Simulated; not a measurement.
Input file:

```yaml
crystal:
  periodic: [false, false, false]
  atoms:
    - {symbol: Al, position_ang: [0.057108, -0.106880, 0.613476]}
    - {symbol: N, position_ang: [-0.107767, 0.113682, -1.282098]}
    - {symbol: H, position_ang: [-0.031146, 1.281306, 1.394369]}
basis:
  gaussian: {orbitals: def2-SVP}
magnetization: {spin_polarized: false, initial_magnetization: 3}
correlation: {method: fic_mrcisd_q, electrons: outside_noble_gas, active_space: {window: {electrons: 15, orbitals: 14}}}
```

```sh
$ dft run in.yaml --threads 1 --pin off --events-out ev --progress --plain --max-ram 2393MiB
```

(1) How does this run end?

Results:

(1) Out of memory. The settings were drawn as a stress test.
```
351 factors; integrals over basis functions are off by at most 8.3e-4 eV
mean field evaluation 1: about -8073.1051 eV, gradient 9.6e0 eV
mean field evaluation 2: about -8073.1084 eV, gradient 9.6e0 eV
mean field evaluation 4: about -8074.0413 eV, gradient 1.8e0 eV
mean field evaluation 8: about -8074.0778 eV, gradient 2.0e-1 eV
mean field evaluation 16: about -8072.7569 eV, gradient 4.2e0 eV
mean field evaluation 32: about -8073.9751 eV, gradient 2.1e0 eV
mean field -8074.08240961 eV, -296.7170557434 hartree, gradient 1.8e-6 eV, S^2 3.750000; 9 other end points of the search recorded, 0 dependent functions left out
reference -8074.08240961 eV, -296.7170557434 hartree; 12, 9 occupied and 25, 28 virtual orbitals, 351 factors
Error: with the contracted functions of a state the run needs 3.07 GiB of memory, and 2.33 GiB are given
refused for memory
```

The calculation behind this (3 atoms in its input) lasted 0.42 s of wall time on one thread of Arm Neoverse V1. The host was shared, so the time is rough. The program was a development build.
